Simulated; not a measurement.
Input for the program: R-B3LYP/def2-TZVPPD on CHN (SMILES C#N) with ghost functions, monomers drawn apart or pushed together. Files ending in .json are basis or fitting sets from the Basis Set Exchange.

Input:
```yaml
crystal:
  periodic: [false, false, false]
  atoms:
    - {symbol: C, position_ang: [-0.29864321, -0.16535799, 4.14139057]}
    - {symbol: N, position_ang: [-0.33044623, 0.22898007, 5.21762364]}
    - {symbol: H, position_ang: [-0.26821927, -0.51983769, 3.13021344]}
basis:
  gaussian:
    orbitals: def2-TZVPPD.json
    ghost_atoms:
      - {symbol: C, position_ang: [-0.08324116, 0.48591725, -0.50535480]}
      - {symbol: F, position_ang: [-0.15483518, -0.67060525, 0.28178622]}
      - {symbol: H, position_ang: [0.83967750, 0.44876088, -1.08227253]}
      - {symbol: H, position_ang: [-0.94935309, 0.50293220, -1.16531418]}
      - {symbol: H, position_ang: [-0.08756066, 1.35383493, 0.15366398]}
hamiltonian:
  xc: {name: B3LYP}
scf: {lower_state_search: off}
```

It printed:

```
WARN dft: RAYON_NUM_THREADS=1 ignored (pool sized by the plan → 1); use --threads N
Functional definition: B3LYP
these checks for a lower state are left out or cut short: stability, starts, cluster_reference, orbital_swaps, neighbouring_geometries, increment
integrals: 0.08 GiB planned
916 factors; their error is unknown
mean field: 0.85 GiB planned
mean field evaluation 1: about -2539.4308 eV, gradient 4.4e1 eV
mean field evaluation 2: about -2531.1289 eV, gradient 7.3e1 eV
mean field evaluation 4: about -2543.2969 eV, gradient 2.2e0 eV
mean field evaluation 8: about -2543.3106 eV, gradient 2.6e-2 eV
mean field -2543.31061239 eV, -93.4649410874 hartree, gradient 3.1e-6 eV, S^2 0.000000; 0 other end points of the search recorded, 0 dependent functions left out
reference -2543.31079514 eV, -93.4649478035 hartree; 7, 7 occupied and 212, 212 virtual orbitals, 916 factors
Total energy: -2543.31079514 eV, -93.4649478035 hartree
Checks for a lower state left out: stability, starts, cluster_reference, orbital_swaps, neighbouring_geometries, increment
```

Self-consistency was reached.

Cost: very roughly 2.0 core-seconds.
